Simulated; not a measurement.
What a trial cell of BaMg3 relaxes into

Level of theory: DFT PBE, scalar-relativistic, plane waves, PAW. Cutoff 420 eV, Γ-centred k mesh, Gaussian smearing, no spin polarisation in the final step.

The start puts BaMg3 on the Cu3Au (L1_2) structure type (Pm-3m, No. 221), with Ba in place of Au, Mg in place of Cu, at a guessed volume.

```
CELL_PARAMETERS angstrom
4.91598 0.00000 0.00000
0.00000 4.91598 0.00000
0.00000 0.00000 4.91598
ATOMIC_POSITIONS crystal
Ba 0.00000 0.00000 0.00000
Mg 0.00000 0.50000 0.50000
Mg 0.50000 0.00000 0.50000
Mg 0.50000 0.50000 0.00000
```

Steps on the 10×10×10 mesh (4 atoms). 4 of 5 steps are shown, and the free energy counts from the last. Trial steps that were taken back and renewals of the plane-wave basis can be among the rows.

```json
{"step": "1", "ΔF (meV/atom)": "28.8", "V (Å³/atom)": "29.70", "P (GPa)": "2.80"}
{"step": "2", "ΔF (meV/atom)": "3.6", "V (Å³/atom)": "31.96", "P (GPa)": "0.88"}
{"step": "3", "ΔF (meV/atom)": "0.1", "V (Å³/atom)": "33.11", "P (GPa)": "0.11"}
{"step": "5", "ΔF (meV/atom)": "0.0", "V (Å³/atom)": "33.27", "P (GPa)": "0.01"}
```

A final relaxation ran on a 10×10×10 mesh. The relaxed crystal, Pm-3m (No. 221):

Space group Pm-3m (No. 221). a = 5.106 Å, b = 5.106 Å, c = 5.106 Å, α = 90.00°, β = 90.00°, γ = 90.00°
| atom | site | symmetry | x | y | z |
| --- | --- | --- | --- | --- | --- |
| Ba | 1a | m-3m | 0.0000 | 0.0000 | 0.0000 |
| Mg | 3c | 4/mm.m | 0.0000 | 0.5000 | 0.5000 |

```yaml
Volume_per_atom: 33.27 Å³
Density: 2.62 g/cm³
Energy_over_the_elements: 0.09 eV/atom
Gap_on_the_10×10×10_mesh: 0 eV (a metal)
```

The zero of energy is the elements' standard structures at the same level; no fitted shifts are applied.

The final run used a 10×10×10 mesh on its 4-atom cell and 0.10 eV smearing. For metals, differences of a few meV/atom aren't resolved.

A later test with randomly moved atoms came back to it.

Cost: 5 runs of about 7.6 core-minutes in all, on Arm Neoverse V2 (shared hosts).